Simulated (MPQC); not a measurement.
**MP2/6-31++G run of CH3NaO (SMILES C[O][Na])**

Aim: the energy change on altering one bond length of CH3NaO at MP2/6-31++G, from 2 runs. 

The calculation is run with MPQC 2.3.1.

9 further runs of the same task are left out: 5 that didn't finish, 4 set aside as unsound or not needed.

## (1) The system as given

CH3NaO: 6 atoms, total charge 0, spin state singlet. As SMILES, `C[O][Na]`. The shape comes from GFN2-xTB, which is rough for such elements, and wasn't checked as a minimum.

Bond lengths: C1–O2 1.371 Å, O2–Na3 1.814 Å, C1–H4 1.103 Å, C1–H5 1.102 Å, C1–H6 1.103 Å. Angles: C1–O2–Na3 164.2°, O2–C1–H4 112.4°, O2–C1–H5 110.0°, O2–C1–H6 112.4°, H4–C1–H5 107.3°, H4–C1–H6 107.2°, H5–C1–H6 107.3°.

## (2) The energy at MP2/6-31++G

The input, run.in:

```
% CH3NaO MP2
frozen_docc: 3
checkpoint: no
basis: 6-31++G
multiplicity: 1
molecule:
  C        0.513210      -0.185050       0.073120
  O       -0.682490       0.442230      -0.162750
  Na      -2.446800       0.829870      -0.328980
  H        0.623850      -1.112320      -0.513920
  H        1.348400       0.479110      -0.202810
  H        0.643830      -0.453830       1.135340
optimize: no
method: MP2
charge: 0
symmetry: auto
memory: 1000000000
```

Started as:

```
$ mpqc -o run.out run.in
```

Log:

```text
MPQC: Massively Parallel Quantum Chemistry
[...]
      CLSCF::init: total charge = 0
[...]
      nbasis = 22
[...]
      iter     1 energy = -271.6118415142 delta = 3.90567e-01
[...]
  LUMO is    15   A =  -0.009790
  total scf energy = -276.2689777330
[...]
  MP2 correlation energy [au]:         -0.233925144991
  MP2 energy [au]:                   -276.502902877980
Value of the MolecularEnergy: -276.5029028780
[...]
        symmetry = c1
[...]
```

Run time: 6.6 s. Hardware: 1 thread of Intel Xeon at 2.50GHz (Skylake/Cascade Lake), shared host; peak memory 0.29 GiB.

## (3) The distorted shape, same level

The input, run.in:

```
% CH3NaO MP2
basis: 6-31++G
optimize: no
molecule:
  C      1.130686    -0.320717     0.131297
  O     -0.065014     0.306563    -0.104573
  Na    -2.446800     0.829870    -0.328980
  H      1.241326    -1.247987    -0.455743
  H      1.965876     0.343443    -0.144633
  H      1.261306    -0.589497     1.193517
checkpoint: no
memory: 1000000000
symmetry: auto
method: MP2
frozen_docc: 3
multiplicity: 1
```

Started as:

```
$ mpqc run.in > run.out
```

Log:

```text
MPQC: Massively Parallel Quantum Chemistry
[...]
      CLSCF::init: total charge = 0
[...]
      nbasis = 22
[...]
      iter     1 energy = -271.3137537929 delta = 3.91930e-01
[...]
  LUMO is    15   A =  -0.024637
  total scf energy = -276.2473463980
[...]
  MP2 correlation energy [au]:         -0.237207502748
  MP2 energy [au]:                   -276.484553900712
Value of the MolecularEnergy: -276.4845539007
[...]
        symmetry = c1
[...]
```

Wall time 6.6 s (1 thread of Intel Xeon at 2.50GHz (Skylake/Cascade Lake), shared host); peak memory 0.29 GiB.

## (4) Summary of results

Level: MP2/6-31++G, 3 core orbitals frozen.

| quantity | value |
| --- | --- |
| first shape: total energy | -276.50290 Eh |
| first shape: HOMO energy (Hartree–Fock orbitals) | -8.46 eV |
| first shape: LUMO energy (Hartree–Fock orbitals) | -0.27 eV |
| first shape: HOMO–LUMO gap (Hartree–Fock orbitals) | 8.20 eV |
| first shape: correlation energy (3 core orbitals frozen) | -233.9 mEh |
| distorted shape: total energy | -276.48455 Eh |
| distorted shape: HOMO energy (Hartree–Fock orbitals) | -7.51 eV |
| distorted shape: LUMO energy (Hartree–Fock orbitals) | -0.67 eV |
| distorted shape: HOMO–LUMO gap (Hartree–Fock orbitals) | 6.84 eV |
| distorted shape: correlation energy (3 core orbitals frozen) | -237.2 mEh |
| energy change with the O2–Na3 bond stretched from 1.814 to 2.449 Å | 0.499 eV |

With the O2–Na3 bond stretched from 1.814 to 2.449 Å the energy rises by 0.50 eV (48.2 kJ/mol). The first shape isn't relaxed at this level, so the change isn't measured from a minimum.
